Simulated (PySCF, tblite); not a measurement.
# C₃H₄N₂S: diradical character, part 2 of 4

tblite 0.8.0 and PySCF 2.14.0. Atoms count from 0.

## 8. Diradical character: PBE/def2-SVP, geometry of multiplicity 3

Job settings and geometry (Å):

```
{"job": {"kind": "bs", "xc": "PBE", "basis": "def2-SVP", "rks": true, "grid": 1}, "charge": 0, "high_spin_multiplicity": 3}
C     -1.223348    -0.941199    -0.072229
N     -1.393760     0.407824    -0.079130
C     -0.417166     1.113077     0.603414
C      0.634115     0.094604     0.899149
S      2.188095     0.367020     0.006408
N     -0.074731    -1.103986     0.637471
H     -2.203765     0.829991    -0.512741
H     -0.304543     2.193255     0.547996
H      2.486979    -0.931076    -0.229096
H      0.325988    -2.020301     0.782401
```

Level: PBE/def2-SVP high-spin, broken-symmetry and restricted single points, gas phase.

What it wrote:

```text
high-spin state, multiplicity 3
final grid: 41984 points
cycle   1  E = -623.5084664388  dE = -4.677e-02  |g| = 1.603e-01  |ddm| = 8.156e-01
cycle   2  E = -623.4681015271  dE =  4.036e-02  |g| = 3.042e-01  |ddm| = 6.320e-01
cycle   3  E = -623.5215058926  dE = -5.340e-02  |g| = 4.331e-02  |ddm| = 4.753e-01
cycle   4  E = -623.5226704341  dE = -1.165e-03  |g| = 1.717e-02  |ddm| = 1.050e-01
cycle   5  E = -623.5227744305  dE = -1.040e-04  |g| = 1.003e-02  |ddm| = 3.631e-02
cycle   6  E = -623.5228084333  dE = -3.400e-05  |g| = 7.268e-03  |ddm| = 2.777e-02
cycle   7  E = -623.5228402272  dE = -3.179e-05  |g| = 1.248e-03  |ddm| = 1.211e-02
cycle   8  E = -623.5228409273  dE = -7.001e-07  |g| = 6.753e-04  |ddm| = 3.442e-03
cycle   9  E = -623.5228411529  dE = -2.256e-07  |g| = 3.855e-04  |ddm| = 1.531e-03
cycle  10  E = -623.5228412291  dE = -7.625e-08  |g| = 1.390e-04  |ddm| = 8.608e-04
cycle  11  E = -623.5228412398  dE = -1.071e-08  |g| = 7.675e-05  |ddm| = 2.911e-04
cycle  12  E = -623.5228412436  dE = -3.724e-09  |g| = 3.001e-05  |ddm| = 1.554e-04
converged SCF energy = -623.5228412436

broken-symmetry state, M_S = 0, start: spins of the second site flipped
final grid: 41984 points
cycle   1  E = -623.5708241060  dE = -5.345e-02  |g| = 1.006e-01  |ddm| = 1.130e+00
cycle   2  E = -623.5502642766  dE =  2.056e-02  |g| = 2.232e-01  |ddm| = 4.976e-01
cycle   3  E = -623.5774611001  dE = -2.720e-02  |g| = 5.588e-02  |ddm| = 3.637e-01
cycle   4  E = -623.5786957210  dE = -1.235e-03  |g| = 4.123e-02  |ddm| = 1.236e-01
cycle   5  E = -623.5799565357  dE = -1.261e-03  |g| = 1.121e-02  |ddm| = 7.328e-02
cycle   6  E = -623.5803736494  dE = -4.171e-04  |g| = 9.206e-03  |ddm| = 7.327e-02
cycle   7  E = -623.5805782584  dE = -2.046e-04  |g| = 4.510e-03  |ddm| = 5.648e-02
cycle   8  E = -623.5806381053  dE = -5.985e-05  |g| = 2.032e-03  |ddm| = 4.023e-02
cycle   9  E = -623.5806438840  dE = -5.779e-06  |g| = 7.930e-04  |ddm| = 1.185e-02
cycle  10  E = -623.5806442545  dE = -3.706e-07  |g| = 5.073e-04  |ddm| = 2.073e-03
cycle  11  E = -623.5806444106  dE = -1.561e-07  |g| = 2.164e-04  |ddm| = 1.325e-03
cycle  12  E = -623.5806444379  dE = -2.728e-08  |g| = 6.606e-05  |ddm| = 4.291e-04
cycle  13  E = -623.5806444416  dE = -3.716e-09  |g| = 5.009e-05  |ddm| = 2.508e-04
converged SCF energy = -623.5806444416

<S^2> high spin = 2.0085, broken symmetry = 0.0000
E(HS) - E(BS) = 12686.34 cm-1
J_noodleman = -12686.34 cm-1
J_unprojected = -6343.17 cm-1
J_yamaguchi = -6316.28 cm-1

restricted closed-shell singlet
final grid: 41984 points
cycle   1  E = -623.5292557041  dE =  4.086e-02  |g| = 4.146e-01  |ddm| = 9.232e-01
cycle   2  E = -623.1213564446  dE =  4.079e-01  |g| = 1.250e+00  |ddm| = 2.017e+00
cycle   3  E = -623.5783014885  dE = -4.569e-01  |g| = 8.885e-02  |ddm| = 1.470e+00
cycle   4  E = -623.5728184359  dE =  5.483e-03  |g| = 1.573e-01  |ddm| = 3.249e-01
cycle   5  E = -623.5801974294  dE = -7.379e-03  |g| = 3.898e-02  |ddm| = 2.463e-01
cycle   6  E = -623.5806181230  dE = -4.207e-04  |g| = 1.062e-02  |ddm| = 5.712e-02
cycle   7  E = -623.5806430292  dE = -2.491e-05  |g| = 2.299e-03  |ddm| = 1.287e-02
cycle   8  E = -623.5806442722  dE = -1.243e-06  |g| = 7.335e-04  |ddm| = 3.778e-03
cycle   9  E = -623.5806444217  dE = -1.495e-07  |g| = 2.669e-04  |ddm| = 1.540e-03
cycle  10  E = -623.5806444433  dE = -2.159e-08  |g| = 4.269e-05  |ddm| = 4.920e-04
cycle  11  E = -623.5806444438  dE = -4.877e-10  |g| = 2.008e-05  |ddm| = 9.592e-05
converged SCF energy = -623.5806444438
```

Run time: 28 s. Hardware: 1 thread of Arm Neoverse N1, shared host; peak memory 0.44 GiB.

The broken-symmetry state collapsed to a closed shell, so its J has no meaning.

In short:

| quantity | value |
| --- | --- |
| closed shell less high spin | -36.3 kcal/mol |

## 9. Diradical character: M06/def2-SVP, geometry of multiplicity 3

The job, as its differences from that of step 8:

```diff
@@ -1,2 +1,2 @@
-{"job": {"kind": "bs", "xc": "PBE", "basis": "def2-SVP", "rks": true, "grid": 1}, "charge": 0, "high_spin_multiplicity": 3}
+{"job": {"kind": "bs", "xc": "M06", "basis": "def2-SVP", "rks": true, "grid": 2}, "charge": 0, "high_spin_multiplicity": 3}
 C     -1.223348    -0.941199    -0.072229
```

Level: M06/def2-SVP high-spin, broken-symmetry and restricted single points, gas phase.

What it wrote:

```text
high-spin state, multiplicity 3
final grid: 88848 points
cycle   1  E = -623.7788557565  dE = -3.918e-02  |g| = 8.131e-02  |ddm| = 5.849e-01
cycle   2  E = -623.7796300209  dE = -7.743e-04  |g| = 8.620e-02  |ddm| = 2.521e-01
cycle   3  E = -623.7838472775  dE = -4.217e-03  |g| = 2.416e-02  |ddm| = 1.396e-01
cycle   4  E = -623.7842681950  dE = -4.209e-04  |g| = 1.037e-02  |ddm| = 5.529e-02
cycle   5  E = -623.7844197816  dE = -1.516e-04  |g| = 5.348e-03  |ddm| = 3.473e-02
cycle   6  E = -623.7844439086  dE = -2.413e-05  |g| = 2.202e-03  |ddm| = 1.206e-02
cycle   7  E = -623.7844504268  dE = -6.518e-06  |g| = 7.870e-04  |ddm| = 8.732e-03
cycle   8  E = -623.7844512331  dE = -8.063e-07  |g| = 3.909e-04  |ddm| = 2.593e-03
cycle   9  E = -623.7844514228  dE = -1.897e-07  |g| = 1.904e-04  |ddm| = 1.121e-03
cycle  10  E = -623.7844515101  dE = -8.730e-08  |g| = 1.025e-04  |ddm| = 8.321e-04
cycle  11  E = -623.7844515428  dE = -3.269e-08  |g| = 4.647e-05  |ddm| = 5.680e-04
cycle  12  E = -623.7844515509  dE = -8.079e-09  |g| = 3.049e-05  |ddm| = 3.299e-04
converged SCF energy = -623.7844515509

broken-symmetry state, M_S = 0, start: spins of the second site flipped
final grid: 88848 points
cycle   1  E = -623.8262548651  dE = -4.751e-02  |g| = 5.361e-02  |ddm| = 6.788e-01
cycle   2  E = -623.8333494885  dE = -7.095e-03  |g| = 5.036e-02  |ddm| = 2.687e-01
cycle   3  E = -623.8358892304  dE = -2.540e-03  |g| = 2.455e-02  |ddm| = 1.085e-01
cycle   4  E = -623.8379559803  dE = -2.067e-03  |g| = 1.479e-02  |ddm| = 1.140e-01
cycle   5  E = -623.8392248389  dE = -1.269e-03  |g| = 1.198e-02  |ddm| = 1.031e-01
cycle   6  E = -623.8401090421  dE = -8.842e-04  |g| = 1.042e-02  |ddm| = 1.038e-01
cycle   7  E = -623.8406289032  dE = -5.199e-04  |g| = 4.409e-03  |ddm| = 8.778e-02
cycle   8  E = -623.8408555658  dE = -2.267e-04  |g| = 3.071e-03  |ddm| = 6.548e-02
cycle   9  E = -623.8409440591  dE = -8.849e-05  |g| = 1.918e-03  |ddm| = 4.133e-02
cycle  10  E = -623.8409892119  dE = -4.515e-05  |g| = 1.474e-03  |ddm| = 3.651e-02
cycle  11  E = -623.8410050451  dE = -1.583e-05  |g| = 6.347e-04  |ddm| = 3.010e-02
cycle  12  E = -623.8410058319  dE = -7.868e-07  |g| = 2.964e-04  |ddm| = 5.091e-03
cycle  13  E = -623.8410059517  dE = -1.198e-07  |g| = 1.263e-04  |ddm| = 1.617e-03
cycle  14  E = -623.8410059732  dE = -2.153e-08  |g| = 8.369e-05  |ddm| = 6.047e-04
cycle  15  E = -623.8410059866  dE = -1.334e-08  |g| = 2.671e-05  |ddm| = 5.475e-04
cycle  16  E = -623.8410059906  dE = -4.007e-09  |g| = 9.915e-06  |ddm| = 4.211e-04
converged SCF energy = -623.8410059906

<S^2> high spin = 2.0095, broken symmetry = 0.0000
E(HS) - E(BS) = 12412.26 cm-1
J_noodleman = -12412.26 cm-1
J_unprojected = -6206.13 cm-1
J_yamaguchi = -6176.77 cm-1

restricted closed-shell singlet
final grid: 88848 points
cycle   1  E = -623.8351557716  dE = -2.205e-03  |g| = 1.459e-01  |ddm| = 4.202e-01
cycle   2  E = -623.8267968638  dE =  8.359e-03  |g| = 2.281e-01  |ddm| = 4.923e-01
cycle   3  E = -623.8409053644  dE = -1.411e-02  |g| = 1.930e-02  |ddm| = 2.903e-01
cycle   4  E = -623.8409795205  dE = -7.416e-05  |g| = 9.736e-03  |ddm| = 3.605e-02
cycle   5  E = -623.8410027373  dE = -2.322e-05  |g| = 3.241e-03  |ddm| = 1.331e-02
cycle   6  E = -623.8410057922  dE = -3.055e-06  |g| = 6.620e-04  |ddm| = 4.736e-03
cycle   7  E = -623.8410059517  dE = -1.595e-07  |g| = 3.722e-04  |ddm| = 1.578e-03
cycle   8  E = -623.8410059871  dE = -3.546e-08  |g| = 1.034e-04  |ddm| = 4.502e-04
cycle   9  E = -623.8410059908  dE = -3.641e-09  |g| = 3.211e-05  |ddm| = 2.191e-04
converged SCF energy = -623.8410059908
```

Run time: 61 s. Hardware: 1 thread of Arm Neoverse N1, shared host; peak memory 0.54 GiB.

The broken-symmetry state collapsed to a closed shell, so its J has no meaning.

Key values:

| quantity | value |
| --- | --- |
| closed shell less high spin | -35.5 kcal/mol |

## 10. Diradical character: CASSCF and SC-NEVPT2/6-31G* (2,2), geometry of multiplicity 3

The job, as its differences from that of step 9:

```diff
@@ -1,2 +1,2 @@
-{"job": {"kind": "bs", "xc": "M06", "basis": "def2-SVP", "rks": true, "grid": 2}, "charge": 0, "high_spin_multiplicity": 3}
+{"job": {"kind": "cas", "basis": "6-31G*", "active": "natural", "max": 8, "x2c": false, "fc": false}, "charge": 0, "high_spin_multiplicity": 3}
 C     -1.223348    -0.941199    -0.072229
```

With the program's defaults for keys left out, this is: CASSCF and SC-NEVPT2/6-31G* spin states, gas phase.

What it wrote:

```text
start orbitals: natural orbitals of the high-spin HF determinant (converged)
active space: 2 electrons in 2 orbitals, 25 closed; orbitals optimised for multiplicities 3 1
macro   0  E = -622.1978848883  dE =  0.000e+00  |g| = 1.118e-01
macro   1  E = -622.2008283588  dE = -2.943e-03  |g| = 3.906e-02
macro   2  E = -622.2013985843  dE = -5.702e-04  |g| = 1.662e-02
macro   3  E = -622.2014616646  dE = -6.308e-05  |g| = 7.695e-03
macro   4  E = -622.2014823659  dE = -2.070e-05  |g| = 3.174e-03
macro   5  E = -622.2014843984  dE = -2.032e-06  |g| = 1.397e-03
macro   6  E = -622.2014848455  dE = -4.471e-07  |g| = 6.001e-04
macro   7  E = -622.2014849243  dE = -7.878e-08  |g| = 2.490e-04
CASSCF converged, mean energy = -622.2014849243
2S+1 = 3  root 0  E(CAS) = -622.17305519  E(NEVPT2) = -622.95861487  occupations 1.000 1.000
2S+1 = 1  root 0  E(CAS) = -622.22991466  E(NEVPT2) = -623.02973494  occupations 1.749 0.251
2S+1 = 1  root 1  E(CAS) = -621.93274261  E(NEVPT2) = -622.89621873  occupations 1.590 0.410
2S+1 = 1  root 2  E(CAS) = -621.84010026  E(NEVPT2) = -622.83962072  occupations 1.883 0.117
D(spin-spin) = -0.2263 cm-1, E/D = 0.091
D(spin-orbit) = 0.0171 cm-1, D(total) = -0.2271 cm-1, E/D = 0.116
```

Run time: 7.4 s. Hardware: 1 thread of Arm Neoverse N1, shared host; peak memory 0.55 GiB.

From this job:

| quantity | value |
| --- | --- |
| J (CASSCF) | -6240 cm⁻¹ |
| J (NEVPT2) | -7805 cm⁻¹ |
| low less high spin (NEVPT2) | -44.6 kcal/mol |
| diradical index y0 | 0.25 |
| zero-field D | -0.227 cm⁻¹ |

## 11. Diradical character: HF/def2-SVP, X2C, grid 0, other SCF options, geometry of multiplicity 3

The job, as its differences from that of step 10:

```diff
@@ -1,2 +1,2 @@
-{"job": {"kind": "cas", "basis": "6-31G*", "active": "natural", "max": 8, "x2c": false, "fc": false}, "charge": 0, "high_spin_multiplicity": 3}
+{"job": {"kind": "bs", "xc": "HF", "basis": "def2-SVP", "rks": true, "grid": 0, "x2c": true, "scf": {"diis_space": 4, "max_cycle": 96}}, "charge": 0, "high_spin_multiplicity": 3}
 C     -1.223348    -0.941199    -0.072229
```

Level: HF/def2-SVP high-spin, broken-symmetry and restricted single points, scalar X2C, gas phase.

What it wrote:

```text
high-spin state, multiplicity 3
final grid: 9488 points
cycle   1  E = -622.8359036346  dE =  1.498e+00  |g| = 3.689e-01  |ddm| = 2.782e+00
cycle   2  E = -622.9410081378  dE = -1.051e-01  |g| = 1.829e-01  |ddm| = 7.701e-01
cycle   3  E = -622.9653579279  dE = -2.435e-02  |g| = 7.540e-02  |ddm| = 3.054e-01
cycle   4  E = -622.9748117166  dE = -9.454e-03  |g| = 3.141e-02  |ddm| = 2.138e-01
cycle   5  E = -622.9774784010  dE = -2.667e-03  |g| = 1.702e-02  |ddm| = 1.248e-01
cycle   6  E = -622.9782903571  dE = -8.120e-04  |g| = 9.438e-03  |ddm| = 7.148e-02
cycle   7  E = -622.9785497399  dE = -2.594e-04  |g| = 5.033e-03  |ddm| = 4.730e-02
cycle   8  E = -622.9786151575  dE = -6.542e-05  |g| = 2.738e-03  |ddm| = 2.450e-02
cycle   9  E = -622.9786284356  dE = -1.328e-05  |g| = 1.714e-03  |ddm| = 8.862e-03
cycle  10  E = -622.9786355753  dE = -7.140e-06  |g| = 9.851e-04  |ddm| = 8.051e-03
cycle  11  E = -622.9786380026  dE = -2.427e-06  |g| = 6.524e-04  |ddm| = 4.048e-03
cycle  12  E = -622.9786389669  dE = -9.644e-07  |g| = 4.400e-04  |ddm| = 2.395e-03
cycle  13  E = -622.9786396104  dE = -6.435e-07  |g| = 2.999e-04  |ddm| = 1.977e-03
cycle  14  E = -622.9786399235  dE = -3.131e-07  |g| = 2.294e-04  |ddm| = 1.168e-03
cycle  15  E = -622.9786401031  dE = -1.796e-07  |g| = 1.887e-04  |ddm| = 7.961e-04
cycle  16  E = -622.9786402799  dE = -1.768e-07  |g| = 1.571e-04  |ddm| = 8.874e-04
cycle  17  E = -622.9786404409  dE = -1.609e-07  |g| = 1.262e-04  |ddm| = 1.018e-03
cycle  18  E = -622.9786405706  dE = -1.297e-07  |g| = 9.007e-05  |ddm| = 1.147e-03
cycle  19  E = -622.9786406433  dE = -7.269e-08  |g| = 5.813e-05  |ddm| = 1.051e-03
cycle  20  E = -622.9786406653  dE = -2.196e-08  |g| = 3.470e-05  |ddm| = 6.502e-04
cycle  21  E = -622.9786406698  dE = -4.565e-09  |g| = 1.985e-05  |ddm| = 3.790e-04
converged SCF energy = -622.9786406698

broken-symmetry state, M_S = 0, start: spins of the second site flipped
final grid: 9488 points
cycle   1  E = -622.9996383138  dE = -3.290e-02  |g| = 5.832e-02  |ddm| = 3.333e-01
cycle   2  E = -623.0074498605  dE = -7.812e-03  |g| = 3.175e-02  |ddm| = 1.552e-01
cycle   3  E = -623.0110468996  dE = -3.597e-03  |g| = 1.363e-02  |ddm| = 1.519e-01
cycle   4  E = -623.0116120899  dE = -5.652e-04  |g| = 6.699e-03  |ddm| = 6.153e-02
cycle   5  E = -623.0117552612  dE = -1.432e-04  |g| = 2.921e-03  |ddm| = 3.498e-02
cycle   6  E = -623.0117779338  dE = -2.267e-05  |g| = 1.696e-03  |ddm| = 1.016e-02
cycle   7  E = -623.0117889031  dE = -1.097e-05  |g| = 1.040e-03  |ddm| = 7.796e-03
cycle   8  E = -623.0117927937  dE = -3.891e-06  |g| = 7.214e-04  |ddm| = 4.410e-03
cycle   9  E = -623.0117949875  dE = -2.194e-06  |g| = 5.614e-04  |ddm| = 3.254e-03
cycle  10  E = -623.0117962855  dE = -1.298e-06  |g| = 4.634e-04  |ddm| = 2.208e-03
cycle  11  E = -623.0117976672  dE = -1.382e-06  |g| = 3.610e-04  |ddm| = 3.157e-03
cycle  12  E = -623.0117986416  dE = -9.744e-07  |g| = 2.494e-04  |ddm| = 3.138e-03
cycle  13  E = -623.0117990756  dE = -4.340e-07  |g| = 1.756e-04  |ddm| = 2.356e-03
cycle  14  E = -623.0117992430  dE = -1.674e-07  |g| = 1.073e-04  |ddm| = 1.650e-03
cycle  15  E = -623.0117992815  dE = -3.852e-08  |g| = 6.861e-05  |ddm| = 9.125e-04
cycle  16  E = -623.0117992883  dE = -6.795e-09  |g| = 4.824e-05  |ddm| = 2.883e-04
converged SCF energy = -623.0117992883

<S^2> high spin = 2.0332, broken symmetry = 0.7213
E(HS) - E(BS) = 7277.48 cm-1
J_noodleman = -7277.48 cm-1
J_unprojected = -3638.74 cm-1
J_yamaguchi = -5547.32 cm-1

restricted closed-shell singlet
final grid: 9488 points
cycle   1  E = -622.9767843753  dE = -2.266e-02  |g| = 2.153e-01  |ddm| = 5.759e-01
cycle   2  E = -622.9820770186  dE = -5.293e-03  |g| = 1.751e-01  |ddm| = 4.147e-01
cycle   3  E = -622.9902712168  dE = -8.194e-03  |g| = 2.209e-02  |ddm| = 1.929e-01
cycle   4  E = -622.9907112739  dE = -4.401e-04  |g| = 1.163e-02  |ddm| = 6.825e-02
cycle   5  E = -622.9908242875  dE = -1.130e-04  |g| = 4.954e-03  |ddm| = 3.519e-02
cycle   6  E = -622.9908523181  dE = -2.803e-05  |g| = 2.245e-03  |ddm| = 1.884e-02
cycle   7  E = -622.9908584489  dE = -6.131e-06  |g| = 6.326e-04  |ddm| = 1.173e-02
cycle   8  E = -622.9908587264  dE = -2.775e-07  |g| = 5.978e-04  |ddm| = 1.598e-03
cycle   9  E = -622.9908589606  dE = -2.342e-07  |g| = 2.284e-04  |ddm| = 1.836e-03
cycle  10  E = -622.9908590314  dE = -7.080e-08  |g| = 1.246e-04  |ddm| = 1.082e-03
cycle  11  E = -622.9908590445  dE = -1.314e-08  |g| = 5.627e-05  |ddm| = 4.641e-04
cycle  12  E = -622.9908590479  dE = -3.414e-09  |g| = 2.677e-05  |ddm| = 2.908e-04
converged SCF energy = -622.9908590479
```

Run time: 9.3 s. Hardware: 1 thread of Arm Neoverse N1, shared host; peak memory 0.55 GiB.

Key values:

| quantity | value |
| --- | --- |
| J (Yamaguchi) | -5547 cm⁻¹ |
| low less high spin, projected | -32.2 kcal/mol |
| closed shell less high spin (no spin gap: the broken-symmetry state lies far lower) | -7.7 kcal/mol |

## 12. Diradical character: M06/cc-pVDZZ, geometry of multiplicity 3

The job, as its differences from that of step 11:

```diff
@@ -1,2 +1,2 @@
-{"job": {"kind": "bs", "xc": "HF", "basis": "def2-SVP", "rks": true, "grid": 0, "x2c": true, "scf": {"diis_space": 4, "max_cycle": 96}}, "charge": 0, "high_spin_multiplicity": 3}
+{"job": {"kind": "bs", "xc": "M06", "basis": "cc-pVDZZ", "rks": true, "grid": 2}, "charge": 0, "high_spin_multiplicity": 3}
 C     -1.223348    -0.941199    -0.072229
```

Level: M06/cc-pVDZZ high-spin, broken-symmetry and restricted single points, gas phase.

What it wrote:

```text
KeyError: 'Basis set cc-pVDZZ does not exist'
```

Hardware: 1 thread of Arm Neoverse N1, shared host.

Diagnosis: The input was refused with the message shown. Cure: check the setting that the message names.

## 13. Diradical character: CASSCF and SC-NEVPT2/def2-SVP (2,2), geometry of multiplicity 1

Job settings and geometry (Å):

```
{"job": {"kind": "cas", "basis": "def2-SVP", "active": "magnetic"}, "charge": 0, "high_spin_multiplicity": 3}
C     -1.488494    -0.938262     0.274230
N     -1.509475     0.425762     0.253026
C     -0.268503     1.010496     0.150320
C      0.619912    -0.022021     0.103638
S      2.354776    -0.010249    -0.116755
N     -0.158658    -1.170540     0.174678
H     -2.376888     0.942622     0.304085
H     -0.092079     2.082298     0.119695
H      2.701884    -0.208875     1.177907
H      0.235390    -2.102021     0.142819
```

With the program's defaults for keys left out, this is: CASSCF and SC-NEVPT2/def2-SVP spin states, gas phase.

What it wrote:

```text
start orbitals: natural orbitals of the high-spin HF determinant (converged)
active space: 2 electrons in 2 orbitals, 25 closed; orbitals optimised for multiplicities 3 1
macro   0  E = -621.9484626877  dE =  0.000e+00  |g| = 1.265e-01
macro   1  E = -621.9508232663  dE = -2.361e-03  |g| = 4.213e-02
macro   2  E = -621.9511297762  dE = -3.065e-04  |g| = 1.557e-02
macro   3  E = -621.9511563382  dE = -2.656e-05  |g| = 5.284e-03
macro   4  E = -621.9511615937  dE = -5.256e-06  |g| = 2.134e-03
macro   5  E = -621.9511620981  dE = -5.044e-07  |g| = 6.280e-04
macro   6  E = -621.9511621584  dE = -6.033e-08  |g| = 1.556e-04
CASSCF converged, mean energy = -621.9511621584
2S+1 = 3  root 0  E(CAS) = -621.86996059  E(NEVPT2) = -622.66765439  occupations 1.000 1.000
2S+1 = 1  root 0  E(CAS) = -622.03236373  E(NEVPT2) = -622.84740718  occupations 1.923 0.077
2S+1 = 1  root 1  E(CAS) = -621.65618386  E(NEVPT2) = -622.59473630  occupations 1.095 0.905
2S+1 = 1  root 2  E(CAS) = -621.47415911  E(NEVPT2) = -622.60865284  occupations 1.925 0.075
D(spin-spin) = -0.3268 cm-1, E/D = 0.056
D(spin-orbit) = 0.0001 cm-1, D(total) = -0.3268 cm-1, E/D = 0.056
```

It took 8.2 s on 1 thread of Arm Neoverse N1, shared host; peak memory 0.55 GiB.

Key values:

| quantity | value |
| --- | --- |
| low less high spin (NEVPT2) | -112.8 kcal/mol |
| diradical index y0 | 0.08 |
| zero-field D | -0.327 cm⁻¹ |

(Part 2 of 4 ends here.)
